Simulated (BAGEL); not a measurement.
**B3LYP/6-31G(d) (density fitting with qzvpp-jkfit, spherical functions) run of C3H4N2 (SMILES [H]/N=C1/C=NC1)**

Aim: the energy change on altering one bond length of C3H4N2 at B3LYP/6-31G* (density fitting with qzvpp-jkfit, spherical functions), from 2 runs. 

The calculation is run with BAGEL 1.2.2.

2 further runs of the same task are left out: 2 set aside as unsound or not needed.

## Step 1: The system as given

The species is C3H4N2 (9 atoms), meant as a singlet with charge 0. SMILES: `[H]/N=C1/C=NC1`. The shape is that of a GFN2-xTB optimisation.

Bond lengths: N1–C2 1.247 Å, C2–C3 1.469 Å, C3–N4 1.284 Å, C2–C5 1.537 Å, N4–C5 1.483 Å, N1–H6 1.018 Å, C3–H7 1.075 Å, C5–H8 1.089 Å, C5–H9 1.089 Å. Some angles: N1–C2–C3 134.8°, N1–C2–C5 141.0°, C3–C2–C5 84.1°, C2–C3–N4 96.7°, C3–N4–C5 93.2°, C2–C5–N4 86.0°, C2–N1–H6 116.2°, C2–C3–H7 135.2°, N4–C3–H7 128.2°, C2–C5–H8 116.3°.

## Step 2: The energy at B3LYP/6-31G(d) (density fitting with qzvpp-jkfit, spherical functions)

The input, job.json:

```json
{ "bagel" : [

{
  "title" : "molecule",
  "basis" : "6-31gs.json",
  "df_basis" : "qzvpp-jkfit",
  "angstrom" : true,
  "geometry" : [
    { "atom" : "N", "xyz" : [   -0.453730,    1.616430,   -0.683740 ] },
    { "atom" : "C", "xyz" : [   -0.035990,    0.514160,   -0.278280 ] },
    { "atom" : "C", "xyz" : [    1.215770,   -0.239490,   -0.433020 ] },
    { "atom" : "N", "xyz" : [    0.878370,   -1.240030,    0.297060 ] },
    { "atom" : "C", "xyz" : [   -0.463290,   -0.679310,    0.590350 ] },
    { "atom" : "H", "xyz" : [   -1.391810,    1.878830,   -0.387310 ] },
    { "atom" : "H", "xyz" : [    2.142500,   -0.079590,   -0.954370 ] },
    { "atom" : "H", "xyz" : [   -1.273170,   -1.294370,    0.200300 ] },
    { "atom" : "H", "xyz" : [   -0.618670,   -0.476630,    1.649020 ] }
  ]
},
{
  "title" : "ks",
  "xc_func" : "b3lyp"
},
{
  "title" : "print",
  "file" : "orbitals.molden",
  "orbitals" : true
}

]}
```

The basis set 6-31G* is read from a file made from the Basis Set Exchange's data (not shown).

The run is started by

```
$ BAGEL_NUM_THREADS=1 BAGEL job.json > job.out
```

Output:

```text
* using 1 threads per process

  ===============================================================
  ===============================================================

  *** Geometry ***

  { "atom" : "N", "xyz" : [     -0.857425,      3.054610,     -1.292081 ] },
  { "atom" : "C", "xyz" : [     -0.068011,      0.971622,     -0.525873 ] },
  { "atom" : "C", "xyz" : [      2.297472,     -0.452571,     -0.818289 ] },
  { "atom" : "N", "xyz" : [      1.659879,     -2.343317,      0.561362 ] },
  { "atom" : "C", "xyz" : [     -0.875491,     -1.283710,      1.115600 ] },
  { "atom" : "H", "xyz" : [     -2.630140,      3.550474,     -0.731910 ] },
  { "atom" : "H", "xyz" : [      4.048738,     -0.150403,     -1.803498 ] },
  { "atom" : "H", "xyz" : [     -2.405943,     -2.446005,      0.378512 ] },
  { "atom" : "H", "xyz" : [     -1.169117,     -0.900700,      3.116196 ] },

  Number of auxiliary basis functions:      451

  Since a DF basis is specified, we compute 2- and 3-index integrals:
    o Being stored without compression. Storage requirement is 0.022 GB

  Number of basis functions:       78
  Number of electrons      :       36

    * METHOD: MOLECULE                             0.19

  *** Kohn-Sham DFT ***

    * Removing 18135 points whose weight is below 1.00e-10
    * Grid points: 116019

  === Nuclear Repulsion ===
   155.2161748582

       - DIIS with orbital gradients will be used.

  === KS iteration (b3lyp / 6-31gs.json) ===
      0       -189.47218426          0.16994542           0.33
      1       -177.15995639          0.16391692           0.32
      2       -176.35944607          0.24450258           0.32
      3       -209.56313579          0.14626885           0.32
      4       -217.25856462          0.13039937           0.32
      5       -218.35346108          0.12632447           0.32
      6       -217.86604886          0.12911768           0.33
      7       -175.20070466          0.24527068           0.32
      8       -224.80492538          0.05843460           0.32
      9       -225.81608622          0.02933444           0.33
     10       -226.11023573          0.00830783           0.33
     11       -226.13694603          0.00164387           0.33
     12       -226.13767104          0.00103749           0.34
     13       -226.13800662          0.00044020           0.33
     14       -226.13807905          0.00010833           0.33
     15       -226.13808327          0.00002052           0.32
     16       -226.13808333          0.00001707           0.32
     17       -226.13808343          0.00000397           0.32
     18       -226.13808344          0.00000080           0.32
     19       -226.13808344          0.00000048           0.32
     20       -226.13808344          0.00000022           0.32
     21       -226.13808344          0.00000006           0.32
     22       -226.13808344          0.00000002           0.32
     23       -226.13808344          0.00000001           0.32
    * SCF iteration converged.

    * Permanent dipole moment:
           (    0.598834,    -0.119376,    -0.196438) a.u.

    * METHOD: KS                                   8.36

    * METHOD: PRINT                                0.01

  ===============================================================
```

Run time: 9 s. Hardware: 1 thread of Arm Neoverse V2, shared host; peak memory 0.41 GiB.

## Step 3: The distorted shape

The input, calc.json:

```json
{ "bagel" : [

{
  "title" : "molecule",
  "basis" : "6-31gs.json",
  "df_basis" : "qzvpp-jkfit",
  "angstrom" : true,
  "geometry" : [
    { "atom" : "N", "xyz" : [      -0.579044,       1.947090,      -0.805370 ] },
    { "atom" : "C", "xyz" : [      -0.035990,       0.514160,      -0.278280 ] },
    { "atom" : "C", "xyz" : [       1.215770,      -0.239490,      -0.433020 ] },
    { "atom" : "N", "xyz" : [       0.878370,      -1.240030,       0.297060 ] },
    { "atom" : "C", "xyz" : [      -0.463290,      -0.679310,       0.590350 ] },
    { "atom" : "H", "xyz" : [      -1.517124,       2.209490,      -0.508940 ] },
    { "atom" : "H", "xyz" : [       2.142500,      -0.079590,      -0.954370 ] },
    { "atom" : "H", "xyz" : [      -1.273170,      -1.294370,       0.200300 ] },
    { "atom" : "H", "xyz" : [      -0.618670,      -0.476630,       1.649020 ] }
  ]
},

{
  "title" : "ks",
  "xc_func" : "b3lyp"
},

{
  "title" : "print",
  "file" : "orbitals.molden",
  "orbitals" : true
}

]}
```

The basis set 6-31G* is read from a file made from the Basis Set Exchange's data (not shown).

The run is started by

```
$ BAGEL_NUM_THREADS=1 BAGEL calc.json > calc.out
```

Output:

```text
* using 1 threads per process

  ===============================================================
  ===============================================================

  *** Geometry ***

  { "atom" : "N", "xyz" : [     -1.094235,      3.679467,     -1.521929 ] },
  { "atom" : "C", "xyz" : [     -0.068011,      0.971622,     -0.525873 ] },
  { "atom" : "C", "xyz" : [      2.297472,     -0.452571,     -0.818289 ] },
  { "atom" : "N", "xyz" : [      1.659879,     -2.343317,      0.561362 ] },
  { "atom" : "C", "xyz" : [     -0.875491,     -1.283710,      1.115600 ] },
  { "atom" : "H", "xyz" : [     -2.866949,      4.175331,     -0.961757 ] },
  { "atom" : "H", "xyz" : [      4.048738,     -0.150403,     -1.803498 ] },
  { "atom" : "H", "xyz" : [     -2.405943,     -2.446005,      0.378512 ] },
  { "atom" : "H", "xyz" : [     -1.169117,     -0.900700,      3.116196 ] },

  Number of auxiliary basis functions:      451

  Since a DF basis is specified, we compute 2- and 3-index integrals:
    o Being stored without compression. Storage requirement is 0.022 GB

  Number of basis functions:       78
  Number of electrons      :       36

    * METHOD: MOLECULE                             0.19

  *** Kohn-Sham DFT ***

    * Removing 17492 points whose weight is below 1.00e-10
    * Grid points: 116662

  === Nuclear Repulsion ===
   147.3550671400

       - DIIS with orbital gradients will be used.

  === KS iteration (b3lyp / 6-31gs.json) ===
      0       -182.31726933          0.18047095           0.34
      1       -122.45918761          0.16827633           0.33
      2       -177.93834380          0.19283871           0.32
      3       -210.14335925          0.09957501           0.32
      4       -224.65937878          0.05681517           0.32
      5       -213.72719897          0.12989653           0.32
      6       -224.66931919          0.04941078           0.32
      7       -224.97336593          0.04418030           0.32
      8       -225.14928650          0.03929169           0.32
      9       -221.89739869          0.07300372           0.32
     10       -225.95847452          0.01310741           0.32
     11       -226.02220912          0.00778591           0.32
     12       -226.04579682          0.00310430           0.32
     13       -226.04889771          0.00164988           0.32
     14       -226.04983067          0.00067649           0.32
     15       -226.05000548          0.00013223           0.32
     16       -226.05001185          0.00006846           0.32
     17       -226.05001298          0.00004174           0.32
     18       -226.05001354          0.00002306           0.32
     19       -226.05001372          0.00000900           0.32
     20       -226.05001375          0.00000179           0.32
     21       -226.05001375          0.00000145           0.32
     22       -226.05001375          0.00000098           0.32
     23       -226.05001375          0.00000023           0.32
     24       -226.05001375          0.00000009           0.32
     25       -226.05001375          0.00000007           0.32
     26       -226.05001375          0.00000001           0.32
     27       -226.05001375          0.00000001           0.32
    * SCF iteration converged.

    * Permanent dipole moment:
           (    0.479435,     0.185897,    -0.310883) a.u.

    * METHOD: KS                                   9.61

    * METHOD: PRINT                                0.01

  ===============================================================
```

Wall time 10 s (1 thread of Arm Neoverse V2, shared host); peak memory 0.42 GiB.

## Step 4: Outcome

Level: B3LYP/6-31G* (density fitting with qzvpp-jkfit, spherical functions).

| quantity | value |
| --- | --- |
| first shape: total energy | -226.13808 Eh |
| first shape: dipole moment | 1.63 D |
| first shape: HOMO energy | -7.23 eV |
| first shape: LUMO energy | -1.58 eV |
| first shape: HOMO–LUMO gap | 5.65 eV |
| distorted shape: total energy | -226.05001 Eh |
| distorted shape: dipole moment | 1.53 D |
| distorted shape: HOMO energy | -7.13 eV |
| distorted shape: LUMO energy | -2.84 eV |
| distorted shape: HOMO–LUMO gap | 4.29 eV |
| energy change with the N1–C2 bond stretched from 1.247 to 1.620 Å | 2.396 eV |

In words: With the N1–C2 bond stretched from 1.247 to 1.620 Å the energy rises by 2.40 eV (55 kcal/mol). The first shape isn't relaxed at this level, so the change isn't measured from a minimum.
